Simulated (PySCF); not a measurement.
Ligands exchanged one at a time, B Cl-CH3. All species are isolated molecules in the gas phase. Strings in code marks are SMILES.

The HOMO–LUMO gap from two functionals at the same geometries (PBE0-D4/def2-TZVP), both in PySCF: PBE-D3(BJ)/def2-TZVP and B3LYP-D3(BJ)/def2-TZVP. B3LYP has the VWN-RPA correlation part, as in Gaussian. 

```
species                                    B3LYP-D3(BJ)/def2-TZVP (eV)
-----------------------------------------  ---------------------------
0 of 3 Cl replaced by CH3 (`B(Cl)(Cl)Cl`)                         6.94
1 of 3 Cl replaced by CH3                                         7.25
2 of 3 Cl replaced by CH3                                         7.17
3 of 3 Cl replaced by CH3                                         7.96
```

Problem. What does PBE-D3(BJ)/def2-TZVP give for each?

Solution. 
- 0 of 3 Cl replaced by CH3 (`B(Cl)(Cl)Cl`): 5.04
- 1 of 3 Cl replaced by CH3: 5.33
- 2 of 3 Cl replaced by CH3: 5.22
- 3 of 3 Cl replaced by CH3: 5.95
Over these rows, drawn at random from the members with no instability flagged (it was tested for open shells, ions and some series alone), PBE minus B3LYP-D3(BJ): mean -1.94 eV, from -2.00 eV to -1.90 eV.
